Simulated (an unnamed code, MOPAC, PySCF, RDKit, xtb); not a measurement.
Pair of molecules: H2O (SMILES O) (first 3 atoms) with CH4O (SMILES CO); geometry from B3LYP-D3(BJ)/def2-TZVP, rigid monomers moved along the line of their centres of mass till H3···O5 is 3.40 Å.
(charge 0, multiplicity 1):
```xyz
9

O     -0.114     0.048    -0.310
H      0.660    -0.162    -0.840
H      0.098    -0.257     0.589
C      0.384     0.793     4.555
O      0.517    -0.497     3.953
H     -0.603     1.224     4.372
H      1.133     1.431     4.092
H      0.572     0.749     5.632
H     -0.149    -1.086     4.321
```

```
level                                                     interaction energy (kcal/mol)  minus MP2/CBS(aug-cc-pVDZ, aug-cc-pVTZ) + ΔCCSD(T)/aug-cc-pVDZ
--------------------------------------------------------  -----------------------------  --------------------------------------------------------------
UFF                                                                               -0.22                                                            1.29
PM7                                                                               -2.17                                                           -0.66
GFN1-xTB                                                                          -1.09                                                            0.42
HF/STO-3G (no counterpoise)                                                       -0.78                                                            0.73
HF/6-31G* (no counterpoise)                                                       -1.81                                                           -0.30
HF/aug-cc-pVDZ                                                                    -1.44                                                            0.07
PBE/def2-TZVPPD                                                                   -1.41                                                            0.11
PBE-D3(BJ)/def2-TZVPPD                                                            -1.57                                                           -0.06
PBE-D4/def2-TZVPPD                                                                -1.55                                                           -0.04
BP86/6-31G* (no counterpoise)                                                     -1.59                                                           -0.08
r2SCAN-D3(BJ)/def2-TZVPPD                                                         -1.49                                                            0.02
B3LYP/3-21G (no counterpoise)                                                     -1.63                                                           -0.11
B3LYP/6-311+G** (no counterpoise)                                                 -1.59                                                           -0.08
B3LYP/def2-TZVPPD                                                                 -1.27                                                            0.24
PBE0/def2-TZVPPD                                                                  -1.40                                                            0.11
PBE0-D4/def2-TZVPPD                                                               -1.55                                                           -0.04
MP2/aug-cc-pVDZ                                                                   -1.50                                                            0.01
MP2/aug-cc-pVTZ                                                                   -1.52                                                           -0.01
SCS-MP2/aug-cc-pVTZ                                                               -1.47                                                            0.04
MP2/CBS(aug-cc-pVDZ, aug-cc-pVTZ) + ΔCCSD(T)/aug-cc-pVDZ                          -1.51                                                            0.00
```

 The comparison column counts from a level with limits of its own.

The rows run from -2.17 (PM7) to -0.22 kcal/mol (UFF). From aug-cc-pVDZ to aug-cc-pVTZ MP2 changes by -0.02. The dispersion term adds -0.16 in PBE-D3(BJ), -0.14 in PBE-D4, -0.14 in PBE0-D4. The 3 functionals in def2-TZVPPD without D3 or D4 span 0.13, from PBE to B3LYP.

Counterpoise-corrected where a basis set is named; no monomer relaxation. Rows marked so take none. RDKit's UFF carries no charges.

Frozen-core correlation. CBS(a, b) extrapolates the correlation energy as X⁻³ and adds the Hartree–Fock energy of set b. Rows in 3-21G, 6-311+G**, 6-31G*, STO-3G carry no dispersion term and start afresh at each structure (6-31G* with six Cartesian d functions). The state that PM7 reach isn't checked; PM7 holds dispersion and hydrogen-bond terms.

Codes used: unnamed code (Gaussian orbitals); MOPAC for PM7 (differences of heats of formation); PySCF for 3-21G rows, 6-311+G** rows, 6-31G* rows, STO-3G rows, the dispersion terms; RDKit for the force fields; xtb for the GFN methods. Values without a source in brackets are computed.

The unnamed code is a program for electronic structure.
